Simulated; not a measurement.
# Worked example: the enthalpy of C4H10O + CH4S → C4H10S + CH4O

Species: C4H10O (1-butanol) `CCCCO`, singlet; CH4S (methanethiol) `CS`, singlet; C4H10S (1-butanethiol) `CCCCS`, singlet; CH4O (methanol) `CO`, singlet. The partners trade OH for SH; both sit on C, so the bond types are kept.

Shapes, held fixed at every level: PBE0-D4/def2-TZVP. Flexible molecules stand in one conformer, not always the lowest. Programs: an electronic-structure code. The zero-point and thermal terms to 298 K, harmonic and unscaled (PBE0-D4/def2-TZVP), stand in the table.

At MP2/def2-SVP; 1 Eh = 2625.50 kJ/mol:

| species | energy (Eh) | H(298 K) − E (kJ/mol) | tabulated ΔfH (kJ/mol) |
| --- | --- | --- | --- |
| C4H10O | -232.746265 | 381.0 | -274.9 |
| CH4S | -437.850051 | 133.0 | -22.9 |
| C4H10S | -555.303362 | 368.2 | -88.0 |
| CH4O | -115.291326 | 146.3 | -200.7 |

**Question.** Work out the reaction enthalpy at 298 K from the calculation and from the table of heats.

**Answer.** 
1. Electronic: (-555.303362) + (-115.291326) − [(-232.746265) + (-437.850051)] = 0.001628 Eh = +4.3 kJ/mol.
2. Zero-point and thermal: (368.2) + (146.3) − [(381.0) + (133.0)] = +0.5 kJ/mol.
3. Computed ΔH = +4.8 kJ/mol.
4. From the heats of formation (Active Thermochemical Tables, CRC Handbook of Chemistry and Physics): (-88.0) + (-200.7) − [(-274.9) + (-22.9)] = +9.1 kJ/mol.
5. Computed less tabulated: -4.3 kJ/mol. Tabulated heats carry uncertainties of their own.

Cost: 8 timed runs behind this (inputs of 6 to 15 atoms) took 0.2 s to 4.7 min of wall time each (median 11 s), on 2 to 4 threads of Arm Neoverse V1 or Intel Xeon 6975P-C (where recorded). Launch command of the longest: `dft run in.yaml --threads 4 --pin off --events-out ev --progress --plain --max-ram 10444MiB`. Some hosts were shared with other jobs. The program was a development build.
